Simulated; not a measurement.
Input file:

```yaml
crystal:
  periodic: [false, false, false]
  atoms:
    - {symbol: Cl, position_ang: [0.017539, -0.372733, 1.703409]}
    - {symbol: Si, position_ang: [0.019119, 0.850411, 0.036379]}
    - {symbol: P, position_ang: [-0.080618, -0.331858, -1.912861]}
    - {symbol: H, position_ang: [1.327734, -0.387755, -2.147109]}
basis:
  gaussian: {orbitals: cc-pVDZ}
total_charge: 1
magnetization: {spin_polarized: true, initial_magnetization: 4}
correlation: {method: bccd_t, electrons: outside_noble_gas}
accuracy: high
output: {forces: true}
```

```sh
$ dft run in.yaml --threads 1 --pin off --events-out ev --progress --plain --max-ram 2393MiB
```

Log:

```
1267 factors; integrals over basis functions are off by at most 3.2e-9 eV
mean field evaluation 1: about -29640.2095 eV, gradient 1.6e1 eV
mean field evaluation 2: about -29640.2696 eV, gradient 1.6e1 eV
mean field evaluation 4: about -29643.0504 eV, gradient 3.0e0 eV
mean field evaluation 8: about -29643.3276 eV, gradient 4.1e-1 eV
mean field evaluation 16: about -29643.3377 eV, gradient 2.3e-8 eV
mean field evaluation 32: about -29641.8126 eV, gradient 2.7e0 eV
mean field evaluation 64: about -29642.0170 eV, gradient 2.9e-1 eV
mean field evaluation 96: about -29641.7270 eV, gradient 1.8e0 eV
mean field evaluation 128: about -29642.0399 eV, gradient 7.9e-1 eV
mean field evaluation 160: about -29641.9725 eV, gradient 1.8e-1 eV
...
cycle  24  -8.18461949 eV  change    2.8e-9 eV  update   5.5e-8
cycle  25  -8.18461950 eV  change   -9.8e-9 eV  update   4.2e-8
cycle  26  -8.18461924 eV  change    2.6e-7 eV  update   9.0e-8
cycle  27  -8.18461922 eV  change    1.7e-8 eV  update   3.4e-8
cycle  28  -8.18461920 eV  change    1.6e-8 eV  update   1.9e-8
cycle  29  -8.18461920 eV  change    1.3e-9 eV  update   1.3e-8
cycle  30  -8.18461920 eV  change    2.7e-9 eV  update   7.9e-9
cycle  31  -8.18461920 eV  change  -5.2e-10 eV  update   4.4e-9
cycle  32  -8.18461920 eV  change  -2.0e-10 eV  update   2.1e-9
cycle  33  -8.18461920 eV  change  -2.9e-10 eV  update   1.0e-9
perturbative correction -0.27665063 eV, -0.0101667230 hartree
the calculation of the forces begins
Total energy: -29651.79901868 eV, -1089.6835152251 hartree
Atom 0 at     0.017539    -0.372733     1.703409 Å, force     0.115142    -0.001079    -0.169571 eV/Å
Atom 1 at     0.019119     0.850411     0.036379 Å, force    -0.853901     0.703995     1.258532 eV/Å
Atom 2 at    -0.080618    -0.331858    -1.912861 Å, force     0.821259     0.063756    -0.139181 eV/Å
Atom 3 at     1.327734    -0.387755    -2.147109 Å, force    -0.082500    -0.766672    -0.949780 eV/Å
Dipole moment:     0.080375     0.057827    -1.065542 e Å
```

Forces (eV/Å):
```
Cl   0.115 -0.001 -0.170
Si  -0.854  0.704  1.259
P    0.821  0.064 -0.139
H   -0.083 -0.767 -0.950
```

Ran on 1 thread of Arm Neoverse V2, shared host: 50 s wall, 0.5 GiB peak host memory.
